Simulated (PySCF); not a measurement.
**Si2H5 (SMILES [SiH2][SiH3]) at 6 levels**

Wanted: a comparison of 6 runs (UPBE/STO-3G, USVWN5/STO-3G, NEVPT2(3,3)/STO-3G, UCISD/STO-3G, UCCSD(T)/STO-3G, FCI/STO-3G) of Si2H5. Input form: a Python script.

The results are computed with PySCF 2.14.0.

5 further runs of the same task are left out: 1 that didn't finish, 4 set aside as unsound or not needed.

## Step 1: The system as given

Si2H5 has 7 atoms, charge 0, and is taken as a doublet. As SMILES, `[SiH2][SiH3]`. The Si1–H4 distance was set to 3.275 Å, away from the relaxed value. At this shape a bond of the SMILES string is far longer than usual.

Bond lengths: Si1–Si2 2.324 Å, Si1–H3 1.489 Å, Si2–H5 1.487 Å, Si2–H6 1.490 Å, Si2–H7 1.487 Å. Angles: Si1–Si2–H5 109.0°, Si1–Si2–H6 112.7°, Si1–Si2–H7 109.0°, Si2–Si1–H3 114.5°, H5–Si2–H6 108.5°, H5–Si2–H7 109.1°, H6–Si2–H7 108.5°.

## Step 2: The energy at UPBE/STO-3G (run 1)

Input file input.py:

```python
from pyscf import gto, dft

molecule = gto.Mole()
molecule.atom = '''
Si   1.427245  -1.045111   0.450318
Si   1.994745   1.205289   0.579418
H    1.634245  -1.807811   1.711718
H   -1.573600  -1.624600  -0.725600
H    1.846845   1.818889  -0.766582
H    1.141045   1.959189   1.540018
H    3.411745   1.322889   1.013618
'''
molecule.max_memory = 1860
molecule.charge = 0
molecule.verbose = 3
molecule.spin = 1
molecule.basis = 'sto-3g'
molecule.build()

calc0 = dft.UKS(molecule, xc='pbe')
calc0.conv_tol = 1e-10
calc0.grids.level = 5
calc0.kernel()
if not calc0.converged:
    calc0 = calc0.newton().run(calc0.mo_coeff, calc0.mo_occ)

energy = calc0.e_tot
print('E = %.10f Eh' % energy)
```

On the command line:

```sh
$ OMP_NUM_THREADS=1 python input.py
```

Log:

```text
converged SCF energy = -574.689263685427  <S^2> = 1.0580792  2S+1 = 2.2874258
E = -574.6892636854 Eh
```

It took 12 s on 1 thread of Intel Xeon Platinum 8488C (Sapphire Rapids), shared host; peak memory 0.23 GiB.

## Step 3: The energy at USVWN5/STO-3G (run 2)

Input file input.py:

```python
from pyscf import gto, dft

system = gto.M(
    atom='''
Si       1.427245      -1.045111       0.450318
Si       1.994745       1.205289       0.579418
H        1.634245      -1.807811       1.711718
H       -1.573600      -1.624600      -0.725600
H        1.846845       1.818889      -0.766582
H        1.141045       1.959189       1.540018
H        3.411745       1.322889       1.013618
''',
    spin=1,
    basis='sto-3g',
    verbose=4,
    charge=0,
    max_memory=1860,
)

ks = dft.UKS(system)
ks.xc = 'svwn'
ks.conv_tol = 1e-10
ks.grids.level = 5
ks.kernel()
if not ks.converged:
    ks = ks.newton().run(ks.mo_coeff, ks.mo_occ)

e_final = ks.e_tot
print(f'total energy: {e_final:.8f} hartree')
```

On the command line:

```sh
$ OMP_NUM_THREADS=1 python input.py
```

Log:

```text
PySCF version 2.14.0

[... 131 lines left out ...]
converged SCF energy = -572.573437956391  <S^2> = 0.94292249  2S+1 = 2.1844198
total energy: -572.57343796 hartree
```

It took 5.7 s on 1 thread of Intel Xeon Platinum 8488C (Sapphire Rapids), shared host; peak memory 0.15 GiB.

Runs 3 to 4 aren't shown in full; the table further down has their settings and results.

## Step 4: The energy at UCCSD(T)/STO-3G (run 5)

Input file run.py:

```python
from pyscf import gto, cc

mol = gto.M(
    atom='''
Si     2.697102    -1.974974     0.850978
Si     3.769522     2.277666     1.094941
H      3.088275    -3.416268     3.234678
H     -2.973673    -3.070049    -1.371185
H      3.490031     3.437202    -1.448630
H      2.156263     3.702331     2.910212
H      6.447264     2.499898     1.915460
''',
    max_memory=1860,
    spin=1,
    unit='bohr',
    basis='sto-3g',
    verbose=3,
)

calc0 = mol.UHF()
calc0.conv_tol = 1e-10
calc0.kernel()
if not calc0.converged:
    calc0 = calc0.newton().run(calc0.mo_coeff, calc0.mo_occ)

mycc = cc.CCSD(calc0, frozen=10)
mycc.kernel()
e_t = mycc.ccsd_t()
e_tot = mycc.e_tot + e_t
print('E = %.10f Eh' % e_tot)
```

On the command line:

```sh
$ OMP_NUM_THREADS=1 python run.py
```

Log:

```text
converged SCF energy = -573.898513009728  <S^2> = 0.75095785  2S+1 = 2.0009576
E(UCCSD) = -574.0040671379604  E_corr = -0.1055541282324126
UCCSD(T) correction = -0.000720364829616451
E = -574.0047875028 Eh
```

It took 1.4 s on 1 thread of Intel Xeon Platinum 8488C (Sapphire Rapids), shared host; peak memory 0.12 GiB.

## Step 5: The energy at FCI/STO-3G (run 6)

Input file calc.py:

```python
from pyscf import gto, scf, mcscf

mol = gto.M(
    atom='''
Si     2.697102    -1.974974     0.850978
Si     3.769522     2.277666     1.094941
H      3.088275    -3.416268     3.234678
H     -2.973673    -3.070049    -1.371185
H      3.490031     3.437202    -1.448630
H      2.156263     3.702331     2.910212
H      6.447264     2.499898     1.915460
''',
    spin=1,
    max_memory=1860,
    unit='bohr',
    verbose=3,
    basis='sto-3g',
)

mf = scf.ROHF(mol)
mf.conv_tol = 1e-10
mf.kernel()
if not mf.converged:
    mf = mf.newton().run(mf.mo_coeff, mf.mo_occ)

cas = mcscf.CASCI(mf, mf.mo_coeff.shape[-1] - 10, (mol.nelec[0] - 10, mol.nelec[1] - 10))  # full CI above the frozen core
cas.fix_spin_(ss=0.75)
cas.kernel()
etot = cas.e_tot
print('E(%s) = %.9f' % ('FCI', etot))
```

On the command line:

```sh
$ OMP_NUM_THREADS=1 python calc.py
```

Log:

```text
converged SCF energy = -573.898536044042
CASCI E = -574.005240902968  E(CI) = -24.5968571658721  S^2 = 0.7500000
E(FCI) = -574.005240903
```

Wall time 92 s (1 thread of Intel Xeon Platinum 8488C (Sapphire Rapids), shared host); peak memory 0.76 GiB.

## Step 6: The series

```csv
run,level,integration grid,active selection,energy (Eh),dipole moment (D) of the reference,HOMO energy (eV),LUMO energy (eV),wall time
1,UPBE/STO-3G,5,–,-574.689264,0.37,-1.45,0.21,12 s
2,USVWN5/STO-3G,5,–,-572.573438,0.71,-1.31,-0.10,5.7 s
3,"NEVPT2(3,3)/STO-3G",–,mp2 natural orbitals,-573.976740,0.57,–,–,1.3 s
4,UCISD/STO-3G,–,–,-573.996789,0.57,-4.81,5.69,1.5 s
5,UCCSD(T)/STO-3G,–,–,-574.004788,0.57,-4.81,5.69,1.4 s
6,FCI/STO-3G,–,–,-574.005241,0.57,–,–,92 s
```

## Step 7: Results

| quantity | value |
| --- | --- |
| run 6: total energy | -574.00524 Eh |
| run 6: dipole moment (Hartree–Fock density) | 0.57 D |
| run 6: correlation energy (10 core orbitals frozen) | -106.7 mEh |

What this shows: Against full CI in this basis: UCISD +8.5 mEh; UCCSD(T) +0.5 mEh. Totals of different functionals can't be ranked against each other. In runs 1, 2, 3, 4, 5, 6 the basis is minimal, so the values are rough. Spin contamination of the reference: run 1 ⟨S²⟩ = 1.06, run 2 ⟨S²⟩ = 0.94. All runs together took 1.9 min, the longest 92 s.
